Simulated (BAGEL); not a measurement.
# One shape, several levels: triplet C6H4

We compute a comparison of 4 runs (UHF/STO-3G, UHF/3-21G, ROHF/6-31G*, UHF/6-31G*) of triplet C6H4. 

The results are computed with BAGEL 1.2.2.

1 further run of the same task is left out (set aside as unsound or not needed). Runs told in other sessions of the task aren't counted.

## (1) The molecule

The species is C6H4 (10 atoms), meant as a triplet with charge 0. SMILES of the parent species: `c1ccccc#1`. The coordinates come from a PBE0-D4/def2-TZVP relaxation. That shape belongs to the parent species and isn't relaxed for this state.

Bond lengths: C1–C2 1.375 Å, C2–C3 1.404 Å, C3–C4 1.398 Å, C4–C5 1.404 Å, C1–C6 1.241 Å, C5–C6 1.375 Å, C2–H7 1.082 Å, C3–H8 1.085 Å, C4–H9 1.085 Å, C5–H10 1.082 Å. Some angles: C1–C2–C3 109.9°, C2–C1–C6 127.4°, C2–C3–C4 122.6°, C3–C4–C5 122.6°, C4–C5–C6 109.9°, C1–C6–C5 127.4°, C1–C2–H7 127.4°, C3–C2–H7 122.6°, C2–C3–H8 118.6°, C4–C3–H8 118.8°. A long bond or contact: C1–C4 2.629 Å.

## (2) A single-point energy at UHF/STO-3G (density fitting with cc-pvqz-jkfit) (run 1)

job.json reads:

```json
{ "bagel" : [

{
  "title" : "molecule",
  "basis" : "sto-3g",
  "df_basis" : "cc-pvqz-jkfit",
  "angstrom" : true,
  "geometry" : [
    { "atom" : "C", "xyz" : [       0.235980,      -0.225930,      -1.624590 ] },
    { "atom" : "C", "xyz" : [       0.190400,      -1.300510,      -0.768110 ] },
    { "atom" : "C", "xyz" : [      -0.017950,      -0.855810,       0.546950 ] },
    { "atom" : "C", "xyz" : [      -0.151610,       0.496540,       0.873120 ] },
    { "atom" : "C", "xyz" : [      -0.088140,       1.517210,      -0.088510 ] },
    { "atom" : "C", "xyz" : [       0.117310,       0.974710,      -1.335060 ] },
    { "atom" : "H", "xyz" : [       0.293860,      -2.347740,      -1.020290 ] },
    { "atom" : "H", "xyz" : [      -0.077290,      -1.593360,       1.340940 ] },
    { "atom" : "H", "xyz" : [      -0.310940,       0.770620,       1.911100 ] },
    { "atom" : "H", "xyz" : [      -0.191620,       2.564260,       0.164440 ] }
  ]
},

{ "title" : "uhf", "nopen" : 2 },

{ "title" : "print", "file" : "orbitals.molden", "orbitals" : true }

]}
```

Launch:

```console
$ BAGEL_NUM_THREADS=1 BAGEL job.json > job.out
```

Log:

```text
* using 1 threads per process

  ===============================================================
  ===============================================================

  *** Geometry ***

  { "atom" : "C", "xyz" : [      0.445938,     -0.426946,     -3.070030 ] },
  { "atom" : "C", "xyz" : [      0.359804,     -2.457608,     -1.451518 ] },
  { "atom" : "C", "xyz" : [     -0.033921,     -1.617247,      1.033586 ] },
  { "atom" : "C", "xyz" : [     -0.286501,      0.938325,      1.649958 ] },
  { "atom" : "C", "xyz" : [     -0.166560,      2.867111,     -0.167260 ] },
  { "atom" : "C", "xyz" : [      0.221684,      1.841935,     -2.522898 ] },
  { "atom" : "H", "xyz" : [      0.555315,     -4.436586,     -1.928069 ] },
  { "atom" : "H", "xyz" : [     -0.146057,     -3.011014,      2.534009 ] },
  { "atom" : "H", "xyz" : [     -0.587591,      1.456261,      3.611456 ] },
  { "atom" : "H", "xyz" : [     -0.362109,      4.845749,      0.310747 ] },

  Number of auxiliary basis functions:      840

  Since a DF basis is specified, we compute 2- and 3-index integrals:
    o Being stored without compression. Storage requirement is 0.008 GB

  Number of basis functions:       34
  Number of electrons      :       40

    * METHOD: MOLECULE                             0.71

  *** Open-shell HF ***

  === Nuclear Repulsion ===
   188.6090414217

      * DIIS with orbital gradients will be used.

  === UHF iteration (sto-3g) ===
      0       -226.43555847          0.02087738           0.09
      1       -226.51405160          0.00823926           0.09
      2       -226.52573983          0.00338402           0.09
      3       -226.52773311          0.00144018           0.09
      4       -226.52827312          0.00027426           0.09
      5       -226.52831839          0.00011287           0.09
      6       -226.52833229          0.00003219           0.09
      7       -226.52833503          0.00001864           0.09
      8       -226.52833638          0.00000725           0.09
      9       -226.52833651          0.00000360           0.09
     10       -226.52833656          0.00000136           0.09
     11       -226.52833656          0.00000051           0.09
     12       -226.52833657          0.00000026           0.09
     13       -226.52833657          0.00000012           0.09
     14       -226.52833657          0.00000008           0.09
     15       -226.52833657          0.00000004           0.09
     16       -226.52833657          0.00000003           0.09
     17       -226.52833657          0.00000002           0.09
     18       -226.52833657          0.00000002           0.09
     19       -226.52833657          0.00000002           0.09
     20       -226.52833657          0.00000001           0.09
     21       -226.52833657          0.00000001           0.09
     22       -226.52833657          0.00000001           0.09
    * SCF iteration converged.

    * S^2 (UHF) is 2.0119

    * Permanent dipole moment:
           (    0.028862,     0.061197,    -0.241909) a.u.

    * METHOD: UHF                                  2.22

    * METHOD: PRINT                                0.00

  ===============================================================
```

Wall time 3.3 s (1 thread of Arm Neoverse V1, shared host); peak memory 0.089 GiB.

## (3) The energy at UHF/3-21G (density fitting with cc-pvqz-jkfit) (run 2)

hf.json reads:

```json
{ "bagel": [

{
  "title": "molecule",
  "basis": "3-21g",
  "df_basis": "cc-pvqz-jkfit",
  "angstrom": true,
  "geometry": [
    { "atom": "C", "xyz": [       0.235980,      -0.225930,      -1.624590 ] },
    { "atom": "C", "xyz": [       0.190400,      -1.300510,      -0.768110 ] },
    { "atom": "C", "xyz": [      -0.017950,      -0.855810,       0.546950 ] },
    { "atom": "C", "xyz": [      -0.151610,       0.496540,       0.873120 ] },
    { "atom": "C", "xyz": [      -0.088140,       1.517210,      -0.088510 ] },
    { "atom": "C", "xyz": [       0.117310,       0.974710,      -1.335060 ] },
    { "atom": "H", "xyz": [       0.293860,      -2.347740,      -1.020290 ] },
    { "atom": "H", "xyz": [      -0.077290,      -1.593360,       1.340940 ] },
    { "atom": "H", "xyz": [      -0.310940,       0.770620,       1.911100 ] },
    { "atom": "H", "xyz": [      -0.191620,       2.564260,       0.164440 ] }
  ]
},

{ "title": "uhf", "nopen": 2 },

{ "title": "print", "file": "orbitals.molden", "orbitals": true }

]}
```

Launch:

```console
$ BAGEL_NUM_THREADS=1 BAGEL hf.json > hf.out
```

Log:

```text
* using 1 threads per process

  ===============================================================
  ===============================================================

  *** Geometry ***

  { "atom" : "C", "xyz" : [      0.445938,     -0.426946,     -3.070030 ] },
  { "atom" : "C", "xyz" : [      0.359804,     -2.457608,     -1.451518 ] },
  { "atom" : "C", "xyz" : [     -0.033921,     -1.617247,      1.033586 ] },
  { "atom" : "C", "xyz" : [     -0.286501,      0.938325,      1.649958 ] },
  { "atom" : "C", "xyz" : [     -0.166560,      2.867111,     -0.167260 ] },
  { "atom" : "C", "xyz" : [      0.221684,      1.841935,     -2.522898 ] },
  { "atom" : "H", "xyz" : [      0.555315,     -4.436586,     -1.928069 ] },
  { "atom" : "H", "xyz" : [     -0.146057,     -3.011014,      2.534009 ] },
  { "atom" : "H", "xyz" : [     -0.587591,      1.456261,      3.611456 ] },
  { "atom" : "H", "xyz" : [     -0.362109,      4.845749,      0.310747 ] },

  Number of auxiliary basis functions:      840

  Since a DF basis is specified, we compute 2- and 3-index integrals:
    o Being stored without compression. Storage requirement is 0.026 GB

  Number of basis functions:       62
  Number of electrons      :       40

    * METHOD: MOLECULE                             0.71

  *** Open-shell HF ***

  === Nuclear Repulsion ===
   188.6090414217

      * DIIS with orbital gradients will be used.

  === UHF iteration (3-21g) ===
      0       -227.93698173          0.02889801           0.18
      1       -228.05585535          0.00908937           0.18
      2       -228.07192340          0.00376286           0.18
      3       -228.07490313          0.00168504           0.18
      4       -228.07563305          0.00049263           0.18
      5       -228.07572157          0.00019479           0.18
      6       -228.07575197          0.00006171           0.17
      7       -228.07575596          0.00002856           0.18
      8       -228.07575728          0.00001329           0.18
      9       -228.07575771          0.00000521           0.17
     10       -228.07575775          0.00000271           0.18
     11       -228.07575776          0.00000143           0.18
     12       -228.07575777          0.00000054           0.18
     13       -228.07575777          0.00000023           0.18
     14       -228.07575777          0.00000009           0.17
     15       -228.07575777          0.00000004           0.17
     16       -228.07575777          0.00000002           0.17
     17       -228.07575777          0.00000001           0.17
     18       -228.07575777          0.00000001           0.17
    * SCF iteration converged.

    * S^2 (UHF) is 2.0132

    * Permanent dipole moment:
           (    0.066806,     0.141657,    -0.559935) a.u.

    * METHOD: UHF                                  3.51

    * METHOD: PRINT                                0.01

  ===============================================================
```

Run time: 4.5 s. Hardware: 1 thread of Arm Neoverse V1, shared host; peak memory 0.14 GiB.

Run 3 isn't shown in full; the table further down has it.

## (4) A single-point energy at UHF/6-31G(d) (density fitting with cc-pvqz-jkfit, spherical functions) (run 4)

input.json reads:

```json
{ "bagel" : [

{
  "title" : "molecule",
  "basis" : "6-31gs.json",
  "df_basis" : "cc-pvqz-jkfit",
  "angstrom" : "true",
  "geometry" : [
    { "atom" : "C", "xyz" : [       0.235980,      -0.225930,      -1.624590 ] },
    { "atom" : "C", "xyz" : [       0.190400,      -1.300510,      -0.768110 ] },
    { "atom" : "C", "xyz" : [      -0.017950,      -0.855810,       0.546950 ] },
    { "atom" : "C", "xyz" : [      -0.151610,       0.496540,       0.873120 ] },
    { "atom" : "C", "xyz" : [      -0.088140,       1.517210,      -0.088510 ] },
    { "atom" : "C", "xyz" : [       0.117310,       0.974710,      -1.335060 ] },
    { "atom" : "H", "xyz" : [       0.293860,      -2.347740,      -1.020290 ] },
    { "atom" : "H", "xyz" : [      -0.077290,      -1.593360,       1.340940 ] },
    { "atom" : "H", "xyz" : [      -0.310940,       0.770620,       1.911100 ] },
    { "atom" : "H", "xyz" : [      -0.191620,       2.564260,       0.164440 ] }
  ]
},

{ "title" : "uhf", "nopen" : 2 },

{ "title" : "print", "file" : "orbitals.molden", "orbitals" : "true" }

]}
```

The basis set 6-31G* is read from a file made from the Basis Set Exchange's data (not shown).

Launch:

```console
$ BAGEL_NUM_THREADS=1 BAGEL input.json > input.out
```

Log:

```text
* using 1 threads per process

  ===============================================================
  ===============================================================

  *** Geometry ***

  { "atom" : "C", "xyz" : [      0.445938,     -0.426946,     -3.070030 ] },
  { "atom" : "C", "xyz" : [      0.359804,     -2.457608,     -1.451518 ] },
  { "atom" : "C", "xyz" : [     -0.033921,     -1.617247,      1.033586 ] },
  { "atom" : "C", "xyz" : [     -0.286501,      0.938325,      1.649958 ] },
  { "atom" : "C", "xyz" : [     -0.166560,      2.867111,     -0.167260 ] },
  { "atom" : "C", "xyz" : [      0.221684,      1.841935,     -2.522898 ] },
  { "atom" : "H", "xyz" : [      0.555315,     -4.436586,     -1.928069 ] },
  { "atom" : "H", "xyz" : [     -0.146057,     -3.011014,      2.534009 ] },
  { "atom" : "H", "xyz" : [     -0.587591,      1.456261,      3.611456 ] },
  { "atom" : "H", "xyz" : [     -0.362109,      4.845749,      0.310747 ] },

  Number of auxiliary basis functions:      840

  Since a DF basis is specified, we compute 2- and 3-index integrals:
    o Being stored without compression. Storage requirement is 0.057 GB

  Number of basis functions:       92
  Number of electrons      :       40

    * METHOD: MOLECULE                             0.85

  *** Open-shell HF ***

  === Nuclear Repulsion ===
   188.6090414217

      * DIIS with orbital gradients will be used.

  === UHF iteration (6-31gs.json) ===
      0       -229.18879825          0.02526618           0.28
      1       -229.33449863          0.00939326           0.28
      2       -229.35577210          0.00408791           0.28
      3       -229.35949043          0.00153224           0.28
      4       -229.36080673          0.00046930           0.28
      5       -229.36092508          0.00021987           0.28
      6       -229.36096903          0.00006021           0.28
      7       -229.36097385          0.00003098           0.28
      8       -229.36097493          0.00001494           0.28
      9       -229.36097554          0.00000466           0.28
     10       -229.36097563          0.00000210           0.28
     11       -229.36097565          0.00000098           0.28
     12       -229.36097565          0.00000043           0.28
     13       -229.36097565          0.00000021           0.28
     14       -229.36097566          0.00000009           0.28
     15       -229.36097566          0.00000004           0.28
     16       -229.36097566          0.00000002           0.28
     17       -229.36097566          0.00000001           0.28
    * SCF iteration converged.

    * S^2 (UHF) is 2.0141

    * Permanent dipole moment:
           (    0.059469,     0.126100,    -0.498428) a.u.

    * METHOD: UHF                                  5.30

    * METHOD: PRINT                                0.02

  ===============================================================
```

Run time: 6.3 s. Hardware: 1 thread of Arm Neoverse V1, shared host; peak memory 0.2 GiB.

## (5) All runs side by side

```tsv
run	level	energy (Eh)	dipole moment (D)	⟨S²⟩	wall time
1	UHF/STO-3G (density fitting with cc-pvqz-jkfit)	-226.528337	0.64	2.012	3.3 s
2	UHF/3-21G (density fitting with cc-pvqz-jkfit)	-228.075758	1.48	2.013	4.5 s
3	ROHF/6-31G* (density fitting with cc-pvqz-jkfit, spherical functions)	-229.356288	1.32	2.000	6.3 s
4	UHF/6-31G* (density fitting with cc-pvqz-jkfit, spherical functions)	-229.360976	1.32	2.014	6.3 s
```

## (6) Results

```
            quantity          value
 run 4: total energy  -229.36098 Eh
run 4: dipole moment         1.32 D
         run 4: ⟨S²⟩          2.014
```

What this shows: The dipole moment (its size) runs from 0.64 D (UHF/STO-3G) to 1.48 D (UHF/3-21G). In run 1 the basis is minimal, so the values are rough. All runs together took 20 s, the longest 6.3 s.
